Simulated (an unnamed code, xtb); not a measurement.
Two structures of H2MgNaP

We compare I, `[Na][Mg][PH2]`, a singlet, with II, a singlet given by its coordinates. Both are isolated molecules in the gas phase, relaxed with B3LYP-D3(BJ)/6-311G**.

I (Å):

```json
{"atom": "Mg", "x (Å)": "-1.6083", "y (Å)": "-0.2953", "z (Å)": "-1.4572"}
{"atom": "Na", "x (Å)": "-3.6601", "y (Å)": "-1.7706", "z (Å)": "0.1259"}
{"atom": "P", "x (Å)": "0.1470", "y (Å)": "0.9193", "z (Å)": "-2.7976"}
{"atom": "H", "x (Å)": "0.0782", "y (Å)": "2.0318", "z (Å)": "-1.9004"}
{"atom": "H", "x (Å)": "-0.8647", "y (Å)": "1.4593", "z (Å)": "-3.6533"}
```

II (Å):

```tsv
atom	x (Å)	y (Å)	z (Å)
Mg	-0.6476	1.9905	1.1060
Na	1.0435	-1.1156	1.0483
P	-0.0880	0.1016	-1.0678
H	-1.3376	-0.5666	-0.8978
H	0.1613	-0.4213	-2.3758
```

Close contacts (Å): Mg1–Na2 3.54, Mg1–P3 2.93, Na2–P3 2.69, P3–H4 1.43, P3–H5 1.43.

Estimate E(II) − E(I) at the level CCSD(T)/def2-TZVPP.

Calculated at CCSD(T)/def2-TZVPP: E(II) − E(I) = +5.3 kcal/mol, so structure I lies lower.

The same difference at several levels:

| level | geometry | E(II) − E(I) (kcal/mol) | departure from the last row (kcal/mol) | job, with rough time for the two |
| --- | --- | --- | --- | --- |
| B3LYP-D3(BJ)/6-311G** | B3LYP-D3(BJ)/6-311G** | +4.1 | −1.1 | optimisation, 31 s |
| HF/def2-TZVPP | B3LYP-D3(BJ)/6-311G** | +8.4 | +3.1 | part of the CCSD(T) run |
| MP2/def2-TZVPP | B3LYP-D3(BJ)/6-311G** | +5.3 | +0.1 | part of the CCSD(T) run |
| CCSD(T)/def2-TZVPP | B3LYP-D3(BJ)/6-311G** | +5.3 |  | single point, 57 s |

None of the levels shown reverses the order. The largest departure from CCSD(T)/def2-TZVPP is that of HF/def2-TZVPP, 3.1 kcal/mol. Levels run at GFN2-xTB geometries aren't shown.

With harmonic frequencies from B3LYP-D3(BJ)/6-311G** (ideal gas, rigid rotor, one conformer each, 200 K, 1 atm): on the last row, ΔE + ΔZPE = +5.0, ΔH = +5.0, ΔG = +5.0 kcal/mol.

The correlated steps freeze 7 core orbitals; the last core shell of Mg and Na is correlated, in a basis made for valence electrons. Mirror images aren't counted in ΔG. Run with the unnamed code; the last row on 1 thread of Arm Neoverse V2 on a shared host.

Hardware: 12 timed runs behind this (inputs of 5 atoms), on one thread of Arm Neoverse V2. The machines were shared, so the times are rough. The unnamed code was a development build.
